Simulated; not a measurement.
## 1T (CdI2-type) TaS₂ (undistorted form, which takes a superstructure on cooling)

The numbers are results of r²SCAN+rVV10 (plane waves, PAW), not measurements.

Cell: relaxed at this level.

For 1T (CdI2-type) TaS₂ (undistorted form, which takes a superstructure on cooling), the interlayer binding energy is 23.7 meV/Å² and the layer repeat distance is 5.950 Å. The gap between the layers is 2.912 Å.

Spin–orbit coupling is not included.

Cost on a shared machine: around 2.1 core-minutes (rough).
